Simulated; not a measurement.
**Molecular dynamics of C₂H₇B**

Input file:

```yaml
crystal:
  periodic: [false, false, false]
  atoms:
    - { symbol: B, position_ang: [-0.000254, -0.08642, -0.07257] }
    - { symbol: H, position_ang: [-0.002298, -0.276145, 1.130279] }
    - { symbol: C, position_ang: [1.377568, 0.091872, -0.787821] }
    - { symbol: H, position_ang: [1.776023, -0.938701, -0.891628] }
    - { symbol: H, position_ang: [1.329457, 0.518758, -1.800987] }
    - { symbol: H, position_ang: [2.125269, 0.62981, -0.184837] }
    - { symbol: C, position_ang: [-1.376362, -0.037837, -0.811578] }
    - { symbol: H, position_ang: [-2.116873, -0.748915, -0.413618] }
    - { symbol: H, position_ang: [-1.78765, 0.96659, -0.580932] }
    - { symbol: H, position_ang: [-1.324881, -0.119111, -1.907807] }
basis:
  gaussian: { orbitals: def2-SVP }
hamiltonian:
  xc: pbe0
  dispersion: d4
md:
  timestep: 1.0
  n_steps: 150
  ensemble: nvt_langevin
  temperature: 500.0
  initial_velocities: maxwell_boltzmann
  seed: 909445
  friction: 0.005
```

Launched with:

```bash
$ dft run input.yaml --threads 1 --pin off --max-ram 2048MiB --backend cpu --events-out ev --progress --plain --runs-dir out
```

It starts from a relaxed structure.

Output, in part (step lines, the closing report, with atoms numbered from 0):

```
md step     0: t =     0.00 fs  T =   450.0 K  F+E_penalty+E_count = -2858.76140669 eV  E_kin = 0.581670 eV  (22 SCF iters)
[... lines left out ...]
Total energy: -2858.47710302 eV, -105.0470959907 hartree
Atom 0 at     0.068972     0.191641     0.092108 Å, force     0.195983     0.024041     0.469765 eV/Å
Atom 1 at    -0.135530     0.488068     1.261260 Å, force    -0.087062    -0.055031    -0.169923 eV/Å
Atom 2 at     1.477168     0.540268    -0.525660 Å, force    -0.808469     0.297857    -1.098186 eV/Å
Atom 3 at     2.257448     0.092573     0.083006 Å, force     0.539838    -0.280824     0.147034 eV/Å
Atom 4 at     1.520700     0.230601    -1.597913 Å, force     0.314378    -0.234598     0.566195 eV/Å
Atom 5 at     1.703889     1.620645    -0.576028 Å, force    -0.148584     0.056464     0.427568 eV/Å
Atom 6 at    -0.957104    -0.570393    -0.800824 Å, force    -0.174736    -1.460369    -0.145406 eV/Å
Atom 7 at    -2.035340    -0.527440    -0.699947 Å, force    -0.612708     0.699919     0.638365 eV/Å
Atom 8 at    -0.742135    -0.273878    -1.817508 Å, force     0.111089    -0.068769    -0.923398 eV/Å
Atom 9 at    -0.873465    -1.709206    -0.783511 Å, force     0.670273     1.021309     0.087987 eV/Å
Dipole moment:     0.016062    -0.049213    -0.119904 e Å
```

The steps, from the saved trajectory:

| time (fs) | T (K) | potential energy less start (eV) |
| --- | --- | --- |
| 0 | 450 | 0.000 |
| 5 | 342 | 0.176 |
| 10 | 275 | 0.301 |
| 15 | 260 | 0.336 |
| 20 | 279 | 0.313 |
| 25 | 240 | 0.373 |
| 30 | 289 | 0.358 |
| 35 | 300 | 0.265 |
| 40 | 254 | 0.306 |
| 45 | 265 | 0.321 |
| 50 | 322 | 0.278 |
| 55 | 209 | 0.399 |
| 60 | 339 | 0.311 |
| 65 | 303 | 0.257 |
| 70 | 205 | 0.430 |
| 75 | 317 | 0.303 |
| 80 | 202 | 0.377 |
| 85 | 221 | 0.371 |
| 90 | 252 | 0.288 |
| 95 | 295 | 0.246 |
| 100 | 367 | 0.186 |
| 105 | 304 | 0.236 |
| 110 | 353 | 0.244 |
| 115 | 272 | 0.365 |
| 120 | 290 | 0.320 |
| 125 | 267 | 0.419 |
| 130 | 284 | 0.438 |
| 135 | 308 | 0.415 |
| 140 | 312 | 0.403 |
| 145 | 325 | 0.371 |
| 150 | 332 | 0.284 |

The run went to its last step. The mean temperature of the second half is 45 % below the set value. A run of 0.15 ps of so small a system gives no equilibrium averages.

The same pairs are bonded in the first frame and the last. Pairs count as bonded within 1.25 times the sum of covalent radii (0.12 Å more for H–H).

Last frame:

```xyz
10
Properties=species:S:1:pos:R:3
B 0.069 0.192 0.092
H -0.136 0.488 1.261
C 1.477 0.540 -0.526
H 2.257 0.093 0.083
H 1.521 0.231 -1.598
H 1.704 1.621 -0.576
C -0.957 -0.570 -0.801
H -2.035 -0.527 -0.700
H -0.742 -0.274 -1.817
H -0.874 -1.709 -0.783
```

Time of the run: 5.1 min on 1 thread of Arm Neoverse V1 (shared host), peak memory 0.12 GiB.
